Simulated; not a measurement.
# Match the barriers

Saddle point of C₄H₇N, singlet (C₄H₇N (C=CC(C)=N) → C₄H₇N (C=CC(=C)N); bonds formed: H1–N6; bonds broken: H1–C2), PBE0-D4/def2-TZVP structure:

```xyz
12
angstrom
H -0.7286 -1.8329 -0.8881
C 0.5699 -1.3814 -0.2340
C -0.3823 -0.3069 -0.2279
C -0.3234 1.0095 0.3890
C 0.7800 1.4702 0.9718
N -1.4294 -0.7614 -0.8878
H 1.0827 -1.4597 -1.1923
H 1.2252 -1.5530 0.6170
H -1.2313 1.6071 0.3836
H 0.8054 2.4389 1.4568
H 1.6883 0.8774 0.9759
H -2.0565 -0.1079 -1.3639
```

Program: an electronic-structure code. Basis: def2-TZVPP, with def2-QZVPP for the basis limit. Cores are frozen in the correlated methods. B3LYP uses VWN-RPA correlation. Extrapolation: Hartree–Fock as exp(−7.88 √X), correlation as X^−2.97. Four methods, as single points on the PBE0-D4 structures, gave these electronic barriers from the start structure: 57.40, 64.65, 70.92, 81.34 kcal/mol.

Task: The methods were, in alphabetical order, B3LYP-D4, BHLYP-D4, HF, PBE-D4. Which gave which? (A judgement: the text doesn't fix the answer.)

Result: Computed: PBE-D4 57.40; B3LYP-D4 64.65; BHLYP-D4 70.92; HF 81.34 kcal/mol. For comparison, CCSD(T) at an estimated basis limit (MP2 extrapolated from triple and quadruple zeta, plus CCSD(T) − MP2 in triple zeta) gives 66.76 kcal/mol.

No T1 diagnostic of these runs exceeds 0.017. The restricted Hartree–Fock reference is unstable towards an unrestricted one at one or more of these structures.

For scale, one of the runs: CCSD(T)/def2-TZVPP, 253 basis functions (an equivalent command: `dft run in.yaml --threads 4`). Hardware: 4 CPU threads, shared host. Wall time 2.6 min; peak host memory 5.9 GiB.
